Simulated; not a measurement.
Molecular dynamics of H₃NSi

Input file:

```yaml
crystal:
  periodic: [false, false, false]
  atoms:
    - { symbol: H, position_ang: [-0.6402, -0.9686, -0.0839] }
    - { symbol: "N", position_ang: [0.3561, -0.6061, 0.4923] }
    - { symbol: Si, position_ang: [0.347, 0.1806, -1.0267] }
    - { symbol: H, position_ang: [-0.1913, 1.5577, -0.7602] }
    - { symbol: H, position_ang: [0.1284, -0.1636, 1.3785] }
magnetization:
  spin_polarized: true
basis:
  gaussian: { orbitals: cc-pVDZ }
hamiltonian:
  xc: b3lyp
md:
  timestep: 0.5
  n_steps: 150
  ensemble: nve
  temperature: 100.0
  initial_velocities: maxwell_boltzmann
  seed: 975558
```

Command:

```bash
$ dft run input.yaml --threads 1 --pin off --max-ram 2048MiB --backend cpu --events-out ev --progress --plain --runs-dir out
```

It starts from a rough guess of a transition structure, not a stationary point.

Output, in part (one step line in 6, the closing report, with atoms numbered from 0):

```
md step     0: t =     0.00 fs  T =   100.0 K  F+E_penalty+E_count = -9414.62748188 eV  E_kin = 0.038778 eV  conserved = -9414.58870388 eV  (41 SCF iters)
md step     6: t =     3.00 fs  T =  1027.3 K  F+E_penalty+E_count = -9414.99021791 eV  E_kin = 0.398367 eV  conserved = -9414.59185046 eV  (31 SCF iters)
md step    12: t =     6.00 fs  T =  1637.4 K  F+E_penalty+E_count = -9415.22385819 eV  E_kin = 0.634946 eV  conserved = -9414.58891190 eV  (32 SCF iters)
md step    18: t =     9.00 fs  T =  2292.3 K  F+E_penalty+E_count = -9415.48002350 eV  E_kin = 0.888916 eV  conserved = -9414.59110753 eV  (31 SCF iters)
md step    24: t =    12.00 fs  T =  2556.9 K  F+E_penalty+E_count = -9415.58129329 eV  E_kin = 0.991534 eV  conserved = -9414.58975944 eV  (29 SCF iters)
md step    30: t =    15.00 fs  T =  3678.5 K  F+E_penalty+E_count = -9416.01819734 eV  E_kin = 1.426446 eV  conserved = -9414.59175143 eV  (29 SCF iters)
md step    36: t =    18.00 fs  T =  3589.9 K  F+E_penalty+E_count = -9415.98576387 eV  E_kin = 1.392091 eV  conserved = -9414.59367273 eV  (29 SCF iters)
md step    42: t =    21.00 fs  T =  2402.8 K  F+E_penalty+E_count = -9415.52135757 eV  E_kin = 0.931773 eV  conserved = -9414.58958452 eV  (30 SCF iters)
md step    48: t =    24.00 fs  T =  2908.8 K  F+E_penalty+E_count = -9415.72194413 eV  E_kin = 1.127980 eV  conserved = -9414.59396367 eV  (30 SCF iters)
md step    54: t =    27.00 fs  T =  2044.6 K  F+E_penalty+E_count = -9415.38202900 eV  E_kin = 0.792850 eV  conserved = -9414.58917920 eV  (29 SCF iters)
md step    60: t =    30.00 fs  T =  1561.1 K  F+E_penalty+E_count = -9415.19573735 eV  E_kin = 0.605364 eV  conserved = -9414.59037353 eV  (29 SCF iters)
md step    66: t =    33.00 fs  T =  1205.5 K  F+E_penalty+E_count = -9415.05765314 eV  E_kin = 0.467468 eV  conserved = -9414.59018548 eV  (30 SCF iters)
md step    72: t =    36.00 fs  T =   958.0 K  F+E_penalty+E_count = -9414.96306528 eV  E_kin = 0.371502 eV  conserved = -9414.59156325 eV  (33 SCF iters)
md step    78: t =    39.00 fs  T =  1316.9 K  F+E_penalty+E_count = -9415.10427668 eV  E_kin = 0.510656 eV  conserved = -9414.59362059 eV  (32 SCF iters)
md step    84: t =    42.00 fs  T =  1106.0 K  F+E_penalty+E_count = -9415.01829935 eV  E_kin = 0.428866 eV  conserved = -9414.58943364 eV  (32 SCF iters)
md step    90: t =    45.00 fs  T =  2048.3 K  F+E_penalty+E_count = -9415.38595406 eV  E_kin = 0.794279 eV  conserved = -9414.59167482 eV  (42 SCF iters)
md step    96: t =    48.00 fs  T =  2740.5 K  F+E_penalty+E_count = -9415.64977761 eV  E_kin = 1.062720 eV  conserved = -9414.58705740 eV  (31 SCF iters)
md step   102: t =    51.00 fs  T =  3530.7 K  F+E_penalty+E_count = -9415.96149300 eV  E_kin = 1.369128 eV  conserved = -9414.59236496 eV  (28 SCF iters)
md step   108: t =    54.00 fs  T =  3438.6 K  F+E_penalty+E_count = -9415.92360564 eV  E_kin = 1.333437 eV  conserved = -9414.59016859 eV  (29 SCF iters)
md step   114: t =    57.00 fs  T =  3957.0 K  F+E_penalty+E_count = -9416.12819200 eV  E_kin = 1.534428 eV  conserved = -9414.59376379 eV  (29 SCF iters)
md step   120: t =    60.00 fs  T =  2670.7 K  F+E_penalty+E_count = -9415.62915510 eV  E_kin = 1.035654 eV  conserved = -9414.59350070 eV  (30 SCF iters)
md step   126: t =    63.00 fs  T =   891.4 K  F+E_penalty+E_count = -9414.93399567 eV  E_kin = 0.345650 eV  conserved = -9414.58834564 eV  (38 SCF iters)
md step   132: t =    66.00 fs  T =  1304.8 K  F+E_penalty+E_count = -9415.09940343 eV  E_kin = 0.505987 eV  conserved = -9414.59341677 eV  (29 SCF iters)
md step   138: t =    69.00 fs  T =   938.3 K  F+E_penalty+E_count = -9414.95246568 eV  E_kin = 0.363848 eV  conserved = -9414.58861751 eV  (30 SCF iters)
md step   144: t =    72.00 fs  T =  1639.4 K  F+E_penalty+E_count = -9415.22696565 eV  E_kin = 0.635739 eV  conserved = -9414.59122702 eV  (32 SCF iters)
md step   150: t =    75.00 fs  T =  1608.8 K  F+E_penalty+E_count = -9415.21407743 eV  E_kin = 0.623856 eV  conserved = -9414.59022170 eV  (41 SCF iters)
Total energy: -9415.21427090 eV, -346.0027425940 hartree
Atom 0 at    -0.516868    -1.343450     0.209542 Å, force     2.192509     1.507982     1.561267 eV/Å
Atom 1 at     0.326891    -0.662860     0.568100 Å, force    -2.298608    -0.185006    -2.486371 eV/Å
Atom 2 at     0.367625     0.208658    -1.066647 Å, force    -0.013649     0.088117     0.020758 eV/Å
Atom 3 at    -0.277013     1.682493    -0.746545 Å, force     0.551014    -0.801490     0.243069 eV/Å
Atom 4 at    -0.078002     0.093437     1.131113 Å, force    -0.431266    -0.609603     0.661277 eV/Å
Dipole moment:    -0.259371     0.022612     0.147579 e Å
```

The run went to its last step. The conserved energy stayed within 1.4 meV per atom of its start (net change -0.3 meV per atom), so the integration is sound. The kinetic energy rose, since the run started high on the potential surface and went downhill. A run of 0.075 ps of so small a system gives no equilibrium averages. The orbitals were unrestricted but ended closed-shell.

The planned step would form H1–Si3 and break H1–N2. These pairs go: H1–Si3 1.78 → 2.20 Å, H1–N2 1.21 → 1.14 Å. In the last frame they stand as before the step, as by distances they already did in the first (other bonds may differ from the relaxed reactants and products). It ends as one piece, H3NSi. Pairs count as bonded within 1.25 times the sum of covalent radii (0.12 Å more for H–H).

Last frame:

```xyz
5
Properties=species:S:1:pos:R:3
H -0.517 -1.343 0.209
N 0.327 -0.663 0.568
Si 0.368 0.209 -1.067
H -0.277 1.683 -0.747
H -0.078 0.093 1.131
```

Time of the run: 2.3 min on 1 thread of Intel(R) Xeon(R) 6975P-C (Granite Rapids), with other jobs on the host, peak memory 0.13 GiB.
